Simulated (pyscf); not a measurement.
## Routes from HO–Si(OH)(OH)–F (SMILES O[Si](O)(O)F) + HCl (SMILES Cl)

Candidate steps break at most two bonds and form at most two. Each was searched with GFN2-xTB (tblite) first. Structures and frequencies: ωB97X-D3(BJ)/def2-SVP in PySCF. Energies: ωB97M-D3(BJ)/def2-TZVP, kJ/mol, from the separated reactants, singlet surface; ΔG‡ with ideal gas, 1 atm, RRHO with modes under 100 cm⁻¹ raised to 100, one conformer, R ln 2 for chiral ones without a mode under 150 cm⁻¹.

| products | type | ΔE‡ | ΔE | ΔG‡ 298 K | ΔG‡ 900 K | ν‡ (cm⁻¹) |
|---|---|---|---|---|---|---|
| HO–Si(OH)(OH)–F + HCl | four-centre exchange | 121.7 | 0.0 | 161.7 | 249.3 | 1192i |
| HO–Si(OH)(OH)–Cl + HF | four-centre exchange | 148.6 | +52.9 | 196.1 | 295.7 | 580i |

Row 1: On the reactant side the descent ends in a complex (not fully relaxed), 26.5 kJ/mol under the separated species and 151.0 kJ/mol under the saddle at ωB97X-D3(BJ)/def2-TZVP. On the product side the descent ends in a complex, 20.8 kJ/mol under the separated species and 145.3 kJ/mol under the saddle at ωB97X-D3(BJ)/def2-TZVP. Row 2: On the reactant side the descent ends in a complex, 20.3 kJ/mol under the separated species and 164.7 kJ/mol under the saddle at ωB97X-D3(BJ)/def2-TZVP. On the product side the descent ends in a complex, 28.7 kJ/mol under the separated species and 129.6 kJ/mol under the saddle at ωB97X-D3(BJ)/def2-TZVP. 

Candidates for which no direct saddle was found, with how the search ended (this doesn't prove that none exists):
- H₂O + HO–Si(OH)(F)–Cl: search ended without exactly one imaginary mode

Plain bond fissions and candidates not yet searched are not listed, and one of them may be faster. Each barrier is that of the saddle found; lower ones may exist.
